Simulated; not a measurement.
Pulling on the Li1–F2 bond in LiF (multiplicity 1 held). Energies count from the point at 1.562 Å.


R- and RO- levels are restricted; in cc, def2 and unpolarised 6-31G sets they are followed outwards from rest. U- levels take the lowest unrestricted solution at each point, which mixes spins at long bonds. Full CI gives the lowest state of the spin. Left out are points that failed, MP2 points that dive below the minimum, coupled-cluster points behind a jump of the amplitudes or a sharp parting from full CI or MRCI, small-basis points behind a change of solution, and semi-empirical points at long bonds. Levels need not reach the same state.

Cores are frozen in the correlated methods.

Run with an electronic-structure code (Gaussian orbitals). Values without a source in brackets are computed.

Energies in kcal/mol.

```
R (Å)  R-HF/6-31G  U-HF/6-31G  R-MP2/6-31G  FCI/6-31G
-----  ----------  ----------  -----------  ---------
1.249        42.6        42.6         44.6       44.7
1.405         8.1         8.1          9.1        9.1
1.562         0.0         0.0          0.0        0.0
1.718         3.6         3.6          2.7        2.7
1.874        11.9        11.9         10.4       10.3
2.108        27.3        27.3         25.0       24.8
2.342        42.9        42.9         40.3       39.8
2.733        66.8        66.8         64.3       63.1
3.123        86.7        79.0         84.6       82.3
3.592       105.2        80.1        103.8       98.8
4.216       122.9        80.6        122.3      109.4
4.997       138.5        80.7        138.4      112.2
6.247    left out        80.8     left out      112.7
```

Doubts at one or more of the structures used: a restricted determinant that unrestricted orbitals would lower (R-HF/6-31G, R-MP2/6-31G); a spin-contaminated determinant (U-HF/6-31G).

The program is a code for electronic structure.
